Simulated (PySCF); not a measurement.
Gas-phase reaction: 4 H2CSiH2 + 2 C4H6 (cyclic) ⇌ 4 SiH + 3 C4H8 (1-butene)

Computed with PySCF and rigid-rotor harmonic-oscillator thermochemistry at 1 bar. † marks an energy on the PBE0/def2-TZVP geometry and frequencies. MP2 freezes the core. Open shells (unrestricted): SiH (multiplicity 2); the rest are closed-shell singlets. Spin-orbit splitting is ignored; it lowers the true energy and changes the entropy of SiH. B3LYP is the form with VWN-RPA correlation. H2CSiH2: computed as isolated molecules; such fragments, hydroxides, amides, oligomers or adducts are transient or little studied in the gas. MP2 isn't extrapolated to the basis-set limit.

M06-2X/def2-TZVP† gives ΔH°(298 K) = 363 kJ.

**Question.** What do MP2/def2-SVP†, LDA/def2-TZVP†, B3LYP/def2-TZVP† give?

**Answer.** MP2/def2-SVP†: 341 kJ; LDA/def2-TZVP†: 523 kJ; B3LYP/def2-TZVP†: 355 kJ. For scale, ΔH°(298 K) is 363 kJ at this level, 385 kJ at ωB97M-V/def2-TZVP†, and runs from 20 to 534 kJ over the 19 levels computed.
